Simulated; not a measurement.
1T (CdI2-type) ZrTe2

All values below come from r²SCAN (plane waves, PAW).

Run with plane-wave cutoff 560 eV, 18×18×8 k mesh (along the axes of the cell as run), Fermi–Dirac smearing 0.05 eV, scalar-relativistic PAW data made under PBE.

Cell (relaxed at this level):

```cif
data_Te2Zr
_chemical_formula_sum 'Zr1 Te2'
_space_group_name_H-M_alt 'P-3m1'
_space_group_IT_number 164
_space_group_name_Hall '-P 3 2"'
_cell_length_a 4.02340
_cell_length_b 4.02340
_cell_length_c 6.95551
_cell_angle_alpha 90.000
_cell_angle_beta 90.000
_cell_angle_gamma 120.000
loop_
_atom_site_label
_atom_site_type_symbol
_atom_site_symmetry_multiplicity
_atom_site_Wyckoff_symbol
_atom_site_fract_x
_atom_site_fract_y
_atom_site_fract_z
_atom_site_occupancy
Zr1 Zr 1 a 0.00000 0.00000 0.00000 1
Te1 Te 2 d 0.33333 0.66667 0.25301 1
```

- bulk modulus: 15.3 GPa
- band gap: none

Note: the cell comes from a level without a dispersion term, which matters for the spacing of layers, chains or molecules; the relaxation could not lower the start's symmetry, so the cell can be a saddle point above a distorted one; the bulk modulus comes from volumes at which shape and atoms were relaxed; the cell has widely spaced layers and the level no dispersion term, so their spacing and the moduli can rest on weak binding.

Spin–orbit coupling is not included; it can open a gap where bands touch, and shift volumes and moduli.

Computed values are for the static lattice.

Computing time: roughly 60 core-minutes.
